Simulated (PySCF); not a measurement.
# One shape, several levels: triplet C3H2O

Aim: a comparison of 6 runs (UB3LYP/6-31G*, U-wB97M-V/def2-SVPD, U-wB97X/def2-SVPD, UB3LYP/def2-SVPD, UM06-2X/def2-SVPD, USCS-MP2/def2-SVPD) of triplet C3H2O. The job is set up through a Python script.

Program for the calculation: PySCF 2.14.0.

1 further run of the same task is left out (set aside as unsound or not needed).

### Step 1. The molecule

C3H2O: 6 atoms, total charge 0, spin state triplet. As SMILES of the parent species, `O=c1cc1`. Geometry: relaxed at GFN2-xTB. That shape belongs to the parent species and isn't relaxed for this state.

Bond lengths: O1–C2 1.189 Å, C2–C3 1.431 Å, C2–C4 1.431 Å, C3–C4 1.349 Å, C3–H5 1.067 Å, C4–H6 1.067 Å. Angles: O1–C2–C3 151.9°, O1–C2–C4 151.8°, C3–C2–C4 56.2°, C2–C3–C4 61.9°, C2–C4–C3 61.9°, C2–C3–H5 153.3°, C4–C3–H5 144.8°, C2–C4–H6 153.3°, C3–C4–H6 144.8°.

### Step 2. A single-point energy at UB3LYP/6-31G(d) (spherical functions) (run 1)

input.py

```python
from pyscf import gto, dft

molecule = gto.M(
    atom='''
O   -0.019610  -1.852770   0.848070
C   -0.007630  -0.771420   0.353250
C    0.593690   0.234860  -0.467590
C   -0.585820   0.517640   0.123230
H    1.362040   0.611780  -1.105630
H   -1.342660   1.259910   0.248680
''',
    verbose=3,
    basis='6-31g*',
    charge=0,
    max_memory=1860,
    spin=2,
)

mf = dft.UKS(molecule, xc='b3lyp')
mf.conv_tol = 1e-10
mf.grids.level = 5
mf.kernel()
if not mf.converged:
    mf = mf.newton().run(mf.mo_coeff, mf.mo_occ)

e_final = mf.e_tot
print('E(%s) = %.9f' % ('B3LYP', e_final))
```

Run with:

```console
$ OMP_NUM_THREADS=1 python input.py
```

Log:

```text
WARN: HOMO -0.0783508008621872 >= LUMO -0.303104841841142

WARN: HOMO -0.0926768568959395 >= LUMO -0.124804310633913

WARN: HOMO -0.0732528397755519 >= LUMO -0.184135540862103

WARN: HOMO -0.107359819241006 >= LUMO -0.184235669251222

WARN: HOMO -0.104731452172486 >= LUMO -0.187815487122929

WARN: HOMO -0.102495405494265 >= LUMO -0.182137829931925

WARN: HOMO -0.102544814857871 >= LUMO -0.182177325325438

WARN: HOMO -0.10252090415706 >= LUMO -0.182088389714693

WARN: HOMO -0.102528847351058 >= LUMO -0.182092209830731

WARN: HOMO -0.102527952078875 >= LUMO -0.182092416396014

WARN: HOMO -0.102525127580231 >= LUMO -0.182091438490261

WARN: HOMO -0.102525736367118 >= LUMO -0.182091762805354

WARN: HOMO -0.102525516450136 >= LUMO -0.182091513602147

converged SCF energy = -190.496476379003  <S^2> = 2.0176494  2S+1 = 3.0117433
E(B3LYP) = -190.496476379
```

It took 16 s on 1 thread of Arm Neoverse V2, shared host; peak memory 0.34 GiB.

### Step 3. The energy at U-wB97M-V/def2-SVPD (run 2)

input.py

```python
from pyscf import gto, dft

mol = gto.Mole()
mol.atom = [
    ('O', (-0.019610, -1.852770, 0.848070)),
    ('C', (-0.007630, -0.771420, 0.353250)),
    ('C', (0.593690, 0.234860, -0.467590)),
    ('C', (-0.585820, 0.517640, 0.123230)),
    ('H', (1.362040, 0.611780, -1.105630)),
    ('H', (-1.342660, 1.259910, 0.248680)),
]
mol.max_memory = 1860
mol.verbose = 4
mol.spin = 2
mol.basis = 'def2-svpd'
mol.build()

mf = dft.UKS(mol, xc='wb97m-v')
mf.grids.level = 5
mf.nlcgrids.level = 1
mf.conv_tol = 1e-10
mf.kernel()
if not mf.converged:
    mf = mf.newton().run(mf.mo_coeff, mf.mo_occ)

e_final = mf.e_tot
print('E(%s) = %.9f' % ('WB97M-V', e_final))
```

Run with:

```console
$ OMP_NUM_THREADS=1 python input.py
```

Log:

```text
PySCF version 2.14.0

[... 65 lines left out ...]
WARN: HOMO -0.0241862020755237 >= LUMO -0.2742194794335
[... 58 lines left out ...]
converged SCF energy = -190.303692760667  <S^2> = 2.0153587  2S+1 = 3.0102217
E(WB97M-V) = -190.303692761
```

It took 2 min on 1 thread of Arm Neoverse V2, shared host; peak memory 0.57 GiB.

Runs 3 to 5 aren't shown in full; the table further down has their settings and results.

### Step 4. The energy at USCS-MP2/def2-SVPD (run 6)

input.xyz

```xyz
6
C3H2O
O     -0.019610    -1.852770     0.848070
C     -0.007630    -0.771420     0.353250
C      0.593690     0.234860    -0.467590
C     -0.585820     0.517640     0.123230
H      1.362040     0.611780    -1.105630
H     -1.342660     1.259910     0.248680
```

job.py

```python
from pyscf import gto, mp

mol = gto.Mole()
mol.atom = 'input.xyz'
mol.basis = 'def2-svpd'
mol.spin = 2
mol.max_memory = 1860
mol.verbose = 3
mol.build()

myscf = mol.UHF()
myscf.conv_tol = 1e-10
myscf.kernel()
if not myscf.converged:
    myscf = myscf.newton().run(myscf.mo_coeff, myscf.mo_occ)

pt = mp.MP2(myscf, frozen=4).run()
etot = myscf.e_tot + 1.2 * pt.e_corr_os + pt.e_corr_ss / 3
print('Final energy', etot)
```

Run with:

```console
$ OMP_NUM_THREADS=1 python job.py
```

Log:

```text
WARN: HOMO 0.0371098953968865 >= LUMO -0.250266028154313

converged SCF energy = -189.271084338443  <S^2> = 2.112219  2S+1 = 3.0739024
E(UMP2) = -189.803120567686  E_corr = -0.532036229243204
E(SCS-UMP2) = -189.784064148052  E_corr = -0.51297980960928
Final energy -189.78406414805212
```

It took 4.2 s on 1 thread of Arm Neoverse V2, shared host; peak memory 0.26 GiB.

### Step 5. Overview of the runs

```
run                                level  nlc grid  integration grid  energy (Eh)  dipole moment (D) of the reference  HOMO energy (eV)   ⟨S²⟩  wall time
  1  UB3LYP/6-31G* (spherical functions)         –                 5  -190.496476                                1.12             -2.79  2.018       16 s
  2                  U-wB97M-V/def2-SVPD         1                 5  -190.303693                                1.24             -5.62  2.015      2 min
  3                    U-wB97X/def2-SVPD         –                 5  -190.321711                                1.24             -5.84  2.022       39 s
  4                     UB3LYP/def2-SVPD         –                 5  -190.378218                                1.24             -3.34  2.016       29 s
  5                    UM06-2X/def2-SVPD         –                 5  -190.289850                                1.29             -4.49  2.015       81 s
  6                   USCS-MP2/def2-SVPD         –                 –  -189.784064                                0.75             -6.41  2.112      4.2 s
```

### Step 6. What came out

```
                                                         quantity          value
                                              run 6: total energy  -189.78406 Eh
                      run 6: dipole moment (Hartree–Fock density)         0.75 D
run 6: HOMO energy (Hartree–Fock orbitals) (highest over α and β)       -6.41 eV
 run 6: LUMO energy (Hartree–Fock orbitals) (lowest over α and β)        0.30 eV
               run 6: correlation energy (4 core orbitals frozen)     -513.0 mEh
                         run 6: ⟨S²⟩ of the reference determinant          2.112
```

What this shows: Over runs 1, 2, 3, 4, 5 the dipole moment (its size) runs from 1.12 D (UB3LYP/6-31G*) to 1.29 D (UM06-2X/def2-SVPD). The two ends differ in method and basis. Totals of different functionals can't be ranked against each other. Spin contamination of the reference: run 6 ⟨S²⟩ = 2.11. All runs together took 4.8 min, the longest 2 min.
